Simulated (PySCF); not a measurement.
C4H5FO.
Structure used (GFN2-xTB), in Å, numbered top down from 1:
```
atom  x, y, z in Å
O1     3.1351   -0.1730   -0.6514
C2     2.1086   -0.2044   -0.1030
C3     0.9807   -0.2251    0.5274
C4    -0.2060    0.6382    0.1807
C5    -1.3453   -0.1926   -0.4056
F6    -1.8140   -1.0853    0.5267
H7     0.8418   -0.9468    1.3161
H8    -0.5659    1.1351    1.0847
H9     0.0767    1.3959   -0.5498
H10   -2.1926    0.4421   -0.6851
H11   -1.0137   -0.7814   -1.2666
```

Computed, not measured: TDDFT B3LYP/def2-SVPD, vertical, gas phase, core orbitals frozen in the response in PySCF 2.14.0, density-fitted response routines.

Kohn–Sham orbitals with the atoms that hold most of them (Löwdin shares over 4%, at most four atoms; ? is withheld):

```csv
orbital,ε (eV),atoms
LUMO+2,0.78,"C2 26%, O1 15%, C5 11%, H10 10%"
LUMO+1,0.29,"C2 27%, C5 14%, C4 12%, O1 11%"
LUMO,-1.37,?
HOMO,?,?
HOMO-1,-9.58,"F6 40%, C5 23%, H11 12%, H10 10%"
HOMO-2,-9.87,"F6 48%, C4 18%, C5 17%"
HOMO-3,-10.80,"C4 25%, C3 20%, H9 13%, O1 13%"
```

(1) Which atoms hold the HOMO, and with what shares?

(2) Give the leading atoms of the LUMO.

(3) What is the HOMO energy, and the HOMO–LUMO gap?

Answers

(1) C3 (bonded to 2 C and H) 38%; O1 (bonded to C) 23%; C2 (bonded to C and O) 22%; C4 (bonded to 2 C and 2 H) 6%. By element: carbon 66% or more, oxygen 23%.

(2) C2 (bonded to C and O) 38%; O1 (bonded to C) 32%; C3 (bonded to 2 C and H) 14%; C4 (bonded to 2 C and 2 H) 6%. By element: carbon 58% or more, oxygen 32%.

(3) ε(HOMO) = -6.73 eV; the gap is 5.36 eV (0.1969 hartree).

Problem. How does S1 compare with the orbital gap of 5.36 eV?

Solution. S1 is at 3.65 eV (f = 0.0000), 1.70 eV below the gap, made of HOMO→LUMO (99%). Without the coupling terms of the response equations the lowest excitation would equal the gap.

Problem. One configuration dominates each of S1 and S2. Which, and how do the shares of the two leading atoms of either orbital change from the occupied to the empty one?

Solution. 
- S1 (3.65 eV, f 0.0000), HOMO→LUMO (99%): C3 38% → 14%, O1 23% → 32%, C2 22% → 38%
- S2 (6.01 eV, f 0.018), HOMO→LUMO+1 (91%): C3 38% → at most 11%, O1 23% → 11%, C2 22% → 27%, C5 at most 7% → 14%

One conformer stands for the species.

The TDDFT B3LYP/def2-SVPD run behind this (11 atoms in its input) took 17 s on one thread (processor not recorded).
